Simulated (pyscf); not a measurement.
Elementary routes open to `[PH2][PH2]` + `[GaH3]` in the gas phase (singlet surface):
A. `[PH2][GaH2]` + `[PH3]` (P–P, Ga–H broken; Ga–P, H–P formed)
B. `[PH2][PH][GaH2]` + `[H][H]` (H–P, Ga–H broken; Ga–P, H–H formed)

Optimised with ωB97X-D3(BJ)/def2-SVP in PySCF.

Rank the routes by free-energy barrier at 298 K, lowest first, for ωB97M-D3(BJ)/def2-TZVP energies (ideal gas, 1 atm, RRHO with modes under 100 cm⁻¹ raised to 100, one conformer, R ln 2 for chiral ones without a mode under 150 cm⁻¹).

B (36.0 kcal/mol), A (43.7 kcal/mol)

Route B is the fastest of these, ahead of the next by 7.7 kcal/mol. The most stable products are those of A (ΔG = -11.5 kcal/mol), whose barrier is 7.7 kcal/mol higher: the kinetic and the thermodynamic product differ. At 1200 K B is still the fastest. A: On the reactant side the descent ends in an adduct with a Ga–P contact, 19.8 kcal/mol under the separated species and 46.6 kcal/mol under the saddle at ωB97X-D3(BJ)/def2-TZVP. On the product side the descent ends in an adduct with a Ga–P contact (not fully relaxed), 16.5 kcal/mol under the separated species and 55.9 kcal/mol under the saddle at ωB97X-D3(BJ)/def2-TZVP. B: On the reactant side the descent ends in an adduct with a Ga–P contact (not fully relaxed), 19.8 kcal/mol under the separated species and 41.0 kcal/mol under the saddle at ωB97X-D3(BJ)/def2-TZVP. Only these routes are compared; each barrier is that of the saddle found, and lower ones may exist. Elements up to Kr have no core potential and no relativistic terms here.
